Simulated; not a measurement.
Born–Oppenheimer molecular dynamics of CH7MgN (10 atoms, charge 0, multiplicity 1). It starts at the highest image of a converged band. Of that band: A vibrational analysis at the climbing image gives one clearly imaginary mode, 958i cm⁻¹, and a faint second one (26i cm⁻¹) that may be numerical noise or a soft torsion: probably a first-order saddle point.

The calculation used UKS PBE0-D4/def2-SVP.

```yaml
ensemble: NVE (velocity Verlet)
time_step: 0.5 fs
steps_asked: 200
starting_velocities_drawn_for: 300 K
seed: 5255
```

Frames 2.5 fs apart, positions in Å, forces in eV/Å.

Velocities at 40 fs (Å/ps):

```
Mg 5.14 4.42 8.15
H -17.26 21.47 21.96
C 0.59 -6.46 -4.38
H -26.15 -15.02 -12.97
N -2.19 -0.15 -8.56
H -6.78 0.03 0.70
H 9.44 -8.59 -7.48
H -13.30 -15.56 -10.63
H -32.52 -13.84 11.65
H -14.05 3.91 -28.55
```

```xyz
10
Properties=species:S:1:pos:R:3:forces:R:3 time_fs=40 energy_less_start_eV=-0.212 T=508
Mg 0.182 0.154 0.297 -0.58 0.05 -0.33
H 0.246 1.683 1.000 -0.07 0.50 0.08
C 1.254 -1.524 0.894 -0.03 0.13 1.19
H -1.498 1.739 -1.777 0.59 3.74 -0.94
N -1.596 0.861 -1.422 0.09 -4.39 0.29
H 0.996 -2.261 1.698 -0.36 0.36 -0.54
H 1.880 -0.785 1.476 0.17 -0.50 -0.39
H 1.897 -2.066 0.207 0.44 -0.11 -0.40
H -1.666 0.277 -2.306 -0.44 0.49 1.68
H -2.452 0.860 -0.851 0.18 -0.27 -0.65
10
Properties=species:S:1:pos:R:3:forces:R:3 time_fs=42.5 energy_less_start_eV=-0.454 T=736
Mg 0.195 0.165 0.317 -0.60 0.45 -0.12
H 0.201 1.746 1.055 -0.06 -0.01 -0.14
C 1.255 -1.540 0.886 0.21 0.12 0.36
H -1.547 1.798 -1.835 0.32 -0.11 0.21
N -1.601 0.853 -1.443 0.33 0.16 0.37
H 0.968 -2.252 1.685 -0.38 0.09 -0.27
H 1.909 -0.822 1.446 0.30 -0.39 -0.24
H 1.875 -2.107 0.171 0.07 0.15 0.01
H -1.756 0.252 -2.241 -0.07 -0.37 -0.35
H -2.484 0.863 -0.935 -0.11 -0.10 0.17
10
Properties=species:S:1:pos:R:3:forces:R:3 time_fs=45 energy_less_start_eV=-0.241 T=534
Mg 0.205 0.178 0.336 -0.61 0.73 0.03
H 0.152 1.810 1.103 -0.02 -0.40 -0.31
C 1.258 -1.555 0.879 0.41 0.16 -0.84
H -1.575 1.867 -1.886 0.22 -2.82 0.94
N -1.606 0.844 -1.461 -0.06 2.73 0.08
H 0.918 -2.237 1.656 -0.42 -0.31 0.19
H 1.957 -0.880 1.403 0.49 -0.10 0.14
H 1.857 -2.139 0.135 -0.34 0.31 0.37
H -1.852 0.208 -2.192 0.34 -0.53 -1.35
H -2.520 0.860 -1.010 -0.02 0.24 0.76
10
Properties=species:S:1:pos:R:3:forces:R:3 time_fs=47.5 energy_less_start_eV=-0.311 T=599
Mg 0.214 0.192 0.356 -0.56 0.81 0.10
H 0.102 1.851 1.132 0.01 -0.57 -0.39
C 1.262 -1.569 0.869 0.20 0.44 -0.44
H -1.588 1.789 -1.890 0.37 -0.50 -0.23
N -1.611 0.844 -1.480 -1.77 -1.24 -0.23
H 0.844 -2.238 1.635 -0.09 -0.05 -0.03
H 2.032 -0.947 1.367 0.19 -0.19 0.27
H 1.822 -2.155 0.118 -0.24 -0.06 0.04
H -1.923 0.142 -2.209 1.19 1.11 0.24
H -2.554 0.870 -1.043 0.71 0.26 0.66
10
Properties=species:S:1:pos:R:3:forces:R:3 time_fs=50 energy_less_start_eV=-0.262 T=556
Mg 0.222 0.208 0.376 -0.46 0.69 0.09
H 0.052 1.859 1.139 0.02 -0.54 -0.36
C 1.268 -1.581 0.857 0.01 0.78 0.50
H -1.579 1.697 -1.914 0.60 3.20 -1.86
N -1.623 0.839 -1.498 -1.78 -4.63 1.41
H 0.766 -2.241 1.611 0.39 0.36 -0.39
H 2.116 -1.026 1.345 -0.41 -0.45 0.18
H 1.772 -2.176 0.102 -0.04 -0.50 -0.46
H -1.929 0.134 -2.220 1.02 0.93 0.36
H -2.549 0.895 -1.037 0.64 0.16 0.52
10
Properties=species:S:1:pos:R:3:forces:R:3 time_fs=52.5 energy_less_start_eV=-0.482 T=765
Mg 0.229 0.226 0.396 -0.31 0.37 -0.03
H 0.004 1.835 1.125 0.01 -0.30 -0.22
C 1.273 -1.590 0.847 0.30 0.57 -0.06
H -1.538 1.740 -2.020 0.09 -1.23 0.82
N -1.641 0.818 -1.512 0.73 1.94 0.44
H 0.709 -2.226 1.567 0.40 0.21 -0.15
H 2.178 -1.129 1.335 -0.58 -0.39 0.17
H 1.718 -2.222 0.064 -0.29 -0.15 -0.14
H -1.879 0.170 -2.220 -0.18 -1.15 -1.21
H -2.510 0.929 -0.999 -0.17 0.12 0.39
10
Properties=species:S:1:pos:R:3:forces:R:3 time_fs=55 energy_less_start_eV=-0.409 T=696
Mg 0.235 0.244 0.416 -0.11 -0.15 -0.24
H -0.044 1.795 1.098 -0.07 0.14 -0.01
C 1.280 -1.595 0.836 0.33 0.18 -1.23
H -1.491 1.734 -2.088 -0.32 -2.14 1.79
N -1.657 0.803 -1.524 1.50 2.58 -1.04
H 0.674 -2.200 1.515 -0.01 -0.22 0.38
H 2.208 -1.255 1.336 -0.17 -0.10 0.28
H 1.647 -2.276 0.018 -0.44 0.45 0.39
H -1.835 0.153 -2.275 -0.53 -0.59 -0.01
H -2.477 0.970 -0.941 -0.19 -0.15 -0.29
10
Properties=species:S:1:pos:R:3:forces:R:3 time_fs=57.5 energy_less_start_eV=-0.396 T=682
Mg 0.240 0.263 0.436 0.12 -0.70 -0.41
H -0.097 1.762 1.070 -0.18 0.58 0.19
C 1.289 -1.600 0.820 -0.24 0.03 -0.97
H -1.458 1.620 -2.063 0.29 1.24 -0.07
N -1.668 0.798 -1.540 0.52 -1.81 -0.43
H 0.640 -2.184 1.483 -0.09 -0.16 0.36
H 2.227 -1.388 1.352 0.07 0.05 0.17
H 1.552 -2.305 -0.008 -0.14 0.46 0.23
H -1.822 0.103 -2.330 -0.51 0.75 1.82
H -2.453 1.002 -0.900 0.14 -0.45 -0.89
10
Properties=species:S:1:pos:R:3:forces:R:3 time_fs=60 energy_less_start_eV=-0.364 T=652
Mg 0.246 0.279 0.455 0.27 -0.92 -0.41
H -0.159 1.763 1.053 -0.21 0.68 0.23
C 1.296 -1.604 0.799 -0.67 0.11 0.54
H -1.406 1.575 -2.041 0.77 2.57 -1.02
N -1.676 0.785 -1.556 0.65 -2.55 1.15
H 0.604 -2.176 1.470 0.22 0.26 -0.06
H 2.247 -1.518 1.376 -0.30 0.10 -0.32
H 1.449 -2.310 -0.023 0.24 0.01 -0.39
H -1.840 0.088 -2.290 -0.65 0.02 0.73
H -2.425 1.009 -0.907 -0.33 -0.28 -0.45
10
Properties=species:S:1:pos:R:3:forces:R:3 time_fs=62.5 energy_less_start_eV=-0.326 T=616
Mg 0.253 0.294 0.472 0.25 -0.67 -0.26
H -0.234 1.802 1.048 -0.11 0.34 0.09
C 1.300 -1.608 0.780 -0.75 -0.06 0.95
H -1.321 1.651 -2.062 -0.93 -1.88 1.02
N -1.680 0.765 -1.569 2.99 2.82 0.54
H 0.578 -2.154 1.456 0.23 0.34 -0.18
H 2.250 -1.641 1.382 -0.43 0.25 -0.65
H 1.359 -2.312 -0.057 0.37 0.03 -0.36
H -1.897 0.068 -2.215 -0.79 -1.37 -1.42
H -2.417 1.001 -0.939 -0.82 0.20 0.27
10
Properties=species:S:1:pos:R:3:forces:R:3 time_fs=65 energy_less_start_eV=-0.324 T=612
Mg 0.260 0.306 0.489 0.11 -0.26 -0.12
H -0.315 1.861 1.049 0.09 -0.15 -0.07
C 1.301 -1.612 0.766 -0.93 -0.25 -0.10
H -1.284 1.637 -2.036 -1.04 -1.88 0.48
N -1.673 0.753 -1.580 0.91 0.49 0.14
H 0.565 -2.113 1.432 -0.17 0.04 0.08
H 2.231 -1.749 1.352 0.08 0.37 -0.45
H 1.290 -2.309 -0.110 0.36 0.47 0.25
H -1.993 -0.009 -2.201 0.40 1.00 0.01
H -2.449 1.002 -0.962 0.20 0.17 -0.21
10
Properties=species:S:1:pos:R:3:forces:R:3 time_fs=67.5 energy_less_start_eV=-0.149 T=446
Mg 0.267 0.319 0.506 0.00 0.03 -0.04
H -0.390 1.912 1.046 0.26 -0.50 -0.17
C 1.296 -1.617 0.751 -1.15 0.06 -0.67
H -1.298 1.534 -1.992 0.88 2.25 -1.93
N -1.662 0.743 -1.589 -2.48 -4.39 2.22
H 0.542 -2.070 1.413 -0.37 -0.22 0.25
H 2.217 -1.837 1.295 0.54 0.38 -0.10
H 1.242 -2.281 -0.151 0.25 0.44 0.33
H -2.068 -0.037 -2.195 1.21 1.87 0.45
H -2.472 1.013 -0.996 0.86 0.07 -0.34
```

Of the whole run (100 fs, mean temperature of the second half 594 K): The conserved energy stayed within 0.32 meV per atom of its start (net change 0.24 meV per atom), so the integration is sound. The kinetic energy rose, since the run started high on the potential surface and went downhill. It ends in pieces (CH4Mg + H3N), so much of that is their flight and rotation, not heat. A run of 0.1 ps of so small a system gives no equilibrium averages. The orbitals were unrestricted but ended closed-shell.

Run time: 4.3 min on 2 threads of Intel(R) Xeon(R) 6975P-C (Granite Rapids), with other jobs on the host, peak memory 0.22 GiB.
